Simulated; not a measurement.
A run for the program: R-CCSD(T)/aug-cc-pVTZ on C2H2 (SMILES C#C).

Input:
```yaml
crystal:
  periodic: [false, false, false]
  atoms:
    - {symbol: C, position_ang: [-0.10942028, 0.01108403, 3.01310794]}
    - {symbol: C, position_ang: [-0.19440032, 0.01963016, 4.20756549]}
    - {symbol: H, position_ang: [-0.03404900, 0.00335707, 1.95059316]}
    - {symbol: H, position_ang: [-0.26973818, 0.02690537, 5.26743600]}
basis:
  gaussian:
    orbitals: aug-cc-pVTZ
magnetization: {spin_polarized: false}
correlation: {method: ccsd_t, electrons: outside_noble_gas}
scf: {lower_state_search: off}
```

The head of its log:

```
WARN dft: RAYON_NUM_THREADS=1 ignored (pool sized by the plan → 1); use --threads N
Functional definition: HF
these checks for a lower state are left out or cut short: stability, starts, cluster_reference, orbital_swaps, neighbouring_geometries, increment
integrals: 0.28 GiB planned
800 factors; integrals over basis functions are off by at most 8.6e-4 eV
mean field: 0.22 GiB planned
mean field evaluation 1: about -2089.5634 eV, gradient 2.5e1 eV
mean field evaluation 2: about -2089.5647 eV, gradient 2.5e1 eV
mean field evaluation 4: about -2091.1991 eV, gradient 1.8e0 eV
mean field evaluation 8: about -2091.2105 eV, gradient 5.2e-5 eV
mean field -2091.21054429 eV, -76.8505700294 hartree, gradient 3.1e-6 eV, S^2 0.000000; 0 other end points of the search recorded, 0 dependent functions left out
2 core orbitals not correlated
reference -2091.21054429 eV, -76.8505700294 hartree; 5, 5 occupied and 131, 131 virtual orbitals, 800 factors
```

Problem. Give the final energy of this run.

Solution. -77.1919 hartree (reference determinant -76.8506, T1 diagnostic 0.013).
